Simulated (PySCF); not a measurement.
3-dimethylamino-1-propyne, C5H9N.
Bonds: C1–C2 (triple), C2–C3, C3–N4, N4–C5, N4–C6. Hydrogens: H7 on C1; H8, H9 on C3; H10, H11, H12 on C5; H13, H14, H15 on C6.

The same species was optimised twice, with GFN2-xTB and with PBE0-D3(BJ)/def2-SVP (PySCF), and the same property calculations (PySCF, gas phase) were run on both structures.

| coordinate | GFN2-xTB | PBE0-D3(BJ)/def2-SVP | change |
| --- | --- | --- | --- |
| C1≡C2 (Å) | 1.197 | 1.211 | +0.014 |
| C2–C3 (Å) | 1.451 | 1.461 | +0.010 |
| C3–N4 (Å) | 1.456 | 1.447 | -0.009 |
| N4–C6 (Å) | 1.445 | 1.439 | -0.006 |
| N4–C5 (Å) | 1.447 | 1.441 | -0.006 |
| C2–C3–N4 (°) | 111.6 | 113.6 | +2.0 |
| C3–N4–C5 (°) | 111.6 | 113.1 | +1.5 |
| C5–N4–C6 (°) | 111.4 | 112.6 | +1.2 |
| C3–N4–C6 (°) | 111.3 | 111.5 | +0.2 |
| C1–C2–C3 (°) | 179.1 | 179.2 | +0.1 |
| C2–C3–N4–C5 (°) | -64 | -62 | +2 |

Rotational constants: A = 8185, B = 2206, C = 1861 MHz (GFN2-xTB) against A = 8138, B = 2163, C = 1823 MHz (PBE0-D3(BJ)/def2-SVP). Point groups within 0.08 Å: C1 and C1.

On the GFN2-xTB structure: lowest singlet, TDDFT (eV) 6.13 [CAM-B3LYP/def2-SVPD]; isotropic polarisability (au) 68.2 [CAM-B3LYP/def2-SVPD]; HOMO (eV) -7.82 [CAM-B3LYP/def2-SVPD]; LUMO (eV) 1.32 [CAM-B3LYP/def2-SVPD]; dipole (D) 0.97 [CAM-B3LYP/def2-SVPD].

Problem. What do these properties become on the PBE0-D3(BJ)/def2-SVP structure?

Solution. 
| property | level | on GFN2-xTB | on PBE0-D3(BJ)/def2-SVP | change |
| --- | --- | --- | --- | --- |
| lowest singlet, TDDFT (eV) | CAM-B3LYP/def2-SVPD | 6.13 | 6.03 | -0.10 |
| isotropic polarisability (au) | CAM-B3LYP/def2-SVPD | 68.2 | 69.5 | +1.3 |
| HOMO (eV) | CAM-B3LYP/def2-SVPD | -7.82 | -7.76 | +0.06 |
| LUMO (eV) | CAM-B3LYP/def2-SVPD | 1.32 | 1.29 | -0.03 |
| dipole (D) | CAM-B3LYP/def2-SVPD | 0.97 | 0.90 | -0.07 |
| energy, GFN2-xTB geometry as zero (kcal/mol) | CAM-B3LYP/def2-SVPD | 0.0 | -0.8 | -0.8 |

The heavy atoms differ by 0.028 Å rms after alignment. Among bonds between heavy atoms C1≡C2 changes most (+0.014 Å). Changes are differences of the printed values. Neither structure is proved a minimum here.

Conformer computed: `[CH:1]#[C:2][CH2:3][N:4]([CH3:5])[CH3:6]`: C2–C3–N4–C5 -62°.

Wall time of the runs with 15 atoms in the input: PBE0-D3(BJ)/def2-SVP geometry optimisation, 23 s; TDDFT CAM-B3LYP/def2-SVPD (2 runs), 32 to 62 s each. They ran on one thread (processor not recorded). The times give a sense of scale, and aren't a controlled comparison.
